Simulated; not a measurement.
System: C₂H₃S, charge 0, doublet. C2H3S (SMILES S1[CH]C1, doublet).
B3LYP-D3(BJ)/def2-TZVP minimum from the program:
```
C
H 1 1.0842
H 1 1.0866 2 114.91
C 1 1.4523 2 119.01 3 -154.95
H 4 1.0800 1 131.27 2 133.83
S 4 1.7250 5 127.44 1 -97.29
```
Charge 0, spin multiplicity 2.

Hartree-Fock and CCSD correlation energies in hartree. UHF or UKS for unpaired electrons; spin-orbit terms are left out. Correlated methods leave the cores frozen. No relativity.

| basis | X | E(HF) | E(corr, CCSD) |
|---|---|---|---|
| cc-pV(T+d)Z | 3 | -474.97450 | -0.51256 |
| cc-pV(Q+d)Z | 4 | -474.98303 | -0.54125 |
| cc-pV(5+d)Z | 5 | -474.98486 | withheld |

Problem. Fit E(corr) = E∞ + A/X³ to X = 3 and 4, predict X = 5, and compare with the run.

Solution. A = (-0.51256 - (-0.54125))/(1/27 - 1/64) = 1.3399; E∞ = -0.54125 - A/64 = -0.56219; at X = 5, E∞ + A/125 = -0.55147. The run gave -0.55089, 0.58 mEh above the prediction. The same form on X = 4 and 5 gives E∞ = -0.56100, 1.18 mEh above the first estimate.
